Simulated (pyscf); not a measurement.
Optimised with ωB97X-D3(BJ)/def2-SVP in PySCF.

SMILES: [CH3][Sb]([CH3])[NH2]
```xyz
12

C      0.5047    -1.4134    -1.5295
Sb     0.5918    -0.0058     0.0937
C     -1.5559     0.2426     0.1660
N      1.0509     1.5677    -1.1329
H      1.5214    -1.6183    -1.8946
H      0.0470    -2.3564    -1.1933
H     -0.0940    -0.9946    -2.3524
H     -1.8241     1.0716     0.8383
H     -1.9472     0.4538    -0.8414
H     -2.0279    -0.6784     0.5429
H      1.3309     2.4026    -0.6221
H      0.3039     1.8273    -1.7761
```

Question: How much does it cost (ΔH, 298 K, ωB97M-D3(BJ)/def2-TZVP) to split `[CH3][Sb]([CH3])[NH2]` at its N–Sb bond into H₃C–Sb•–CH₃ + NH₂•?

Answer: N–Sb to H₃C–Sb•–CH₃ + NH₂•: 65.1 kcal/mol. The 7 functionals that were run give +61.3 (r²SCAN) to +68.3 kcal/mol (ωB97X-D3(BJ)/def2-TZVP). Other isomers of H₃C–Sb•–CH₃ were not searched in full and may lie lower. Elements past Kr carry the def2 core potentials, without spin-orbit coupling.
